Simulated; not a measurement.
HgI (I4/mmm, No. 139)

Method: PBE0-D3(BJ) (PAW).

Cell: relaxed with PBE-D3(BJ): a = 4.866 Å, b = 4.866 Å, c = 11.780 Å, α = 90.00°, β = 90.00°, γ = 90.00°.

| Quantity | Value |
|---|---|
| lattice energy (per mole of Hg₂I₂ molecules, static crystal against the relaxed free molecule; positive binds) | 166 kJ/mol |

Spin–orbit coupling is not included; it can shift volumes and moduli of such heavy elements.

The result took very roughly 9 core-minutes.
